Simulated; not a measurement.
Isomers of C6H7N, relaxed with PBE0-D4/def2-TZVP; electronic energies, one conformer each and not always the lowest. Functionals use def2-TZVPP; CBS adds triple-zeta CCSD(T) − MP2 to the MP2 limit of def2-TZVPP and def2-QZVPP.

(1) Order them by energy at frozen-core CCSD(T)/CBS, lowest first. (Estimate.)
A. `Cc1ccccn1`
B. `N#CC1C=CCC1`
C. `N#CC1=CCCC1`
D. `Cc1cccnc1`
E. `C=C1CC(C#N)C1`

(2) How do ωB97M-V, PBE0-D4, B3LYP, r2SCAN-D4 place them (kJ/mol, against `Cc1ccccn1`)? (Estimate.)

Results:

(1) A (0.0 kJ/mol), D (7.6 kJ/mol), C (62.4 kJ/mol), B (74.5 kJ/mol), E (161.5 kJ/mol).

(2) The calculation gave: 
```csv
isomer,ωB97M-V,PBE0-D4,B3LYP,r2SCAN-D4
`N#CC1C=CCC1`,81.5,103.0,101.8,109.3
`N#CC1=CCCC1`,69.3,84.6,81.2,87.8
`Cc1cccnc1`,7.9,7.2,7.5,7.7
`C=C1CC(C#N)C1`,163.6,185.0,177.9,190.8
```

B3LYP here is the variant with VWN-RPA as its local correlation; programs differ in this.

Wall times of runs on species here: PBE0-D4/def2-TZVP vibrational analysis (5 runs), 1.7 to 2.9 min each. They ran on one NVIDIA H100 GPU, with 2 threads of AMD EPYC 7R13. Shared hosts and GPUs; development build.
